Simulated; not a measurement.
## Worked example: correlation energy of C₄H₆, singlet

Geometry: MP2(full)/6-31G*, from the G2/97 set.

```
atom    x (Å)    y (Å)    z (Å)
   C   0.0000   0.0000   0.3050
   C   0.0000  -0.7679  -0.9421
   C   0.0000   0.7679  -0.9421
   C   0.0000   0.0000   1.6300
   H  -0.9128  -1.2718  -1.2493
   H   0.9128  -1.2718  -1.2493
   H   0.9128   1.2718  -1.2493
   H  -0.9128   1.2718  -1.2493
   H   0.0000  -0.9269   2.1956
   H   0.0000   0.9269   2.1956
```

Basis cc-pVDZ. Only valence electrons are correlated (noble-gas cores frozen), which leaves 22 electrons in 82 orbitals. Prefix R: restricted or restricted open-shell reference.

Full CI isn't at hand for all of this; RCCSDT(Q) serves as the reference, and is uncertain by about the last step of the cluster series.

Runs differ by some tens of microhartree through their thresholds, so steps under 0.03 kcal/mol mean nothing.

| level | total energy (hartree) |
| --- | --- |
| RHF | -154.899441 |
| RMP2 | -155.439998 |
| RCCSD | -155.483709 |
| RCCSD(T) | -155.504467 |
| RCCSDT | -155.505209 |
| RCCSDT(Q) | -155.506660 |

Task: What is the correlation energy at RCCSDT(Q), and what share of it do RMP2 and RCCSD recover?

Result: E(corr) = -155.506660 − (-154.899441) = -0.607219 hartree = -16.523 eV. RMP2: -0.540557 / -0.607219 = 89.02 %. RCCSD: -0.584268 / -0.607219 = 96.22 %.

Task: By how many kcal/mol does RCCSD(T) miss RCCSDT(Q) (1 hartree = 627.509 kcal/mol), and which steps make up the rest?

Result: -155.504467 − (-155.506660) = 0.002193 hartree = 1.38 kcal/mol. Steps: RCCSDT − RCCSD(T) = -0.47, RCCSDT(Q) − RCCSDT = -0.91 kcal/mol. Differences between like states or geometries often cancel part of this.

Timing: 16 timed runs behind this (inputs of 10 atoms) needed 1.1 to 27 s of wall time each (median 3 s), on 1 to 2 threads of AMD EPYC 7R13, plus one NVIDIA H100 GPU for 3 of the runs. Of these: CCSD(T)/cc-pVDZ, 3.1 s on one thread; CCSDT(Q)/cc-pVDZ, 27 s on one NVIDIA H100 GPU, with 2 threads. Each time covers all that its run computed. The hosts and some GPUs were shared with other jobs. The program was a development build.
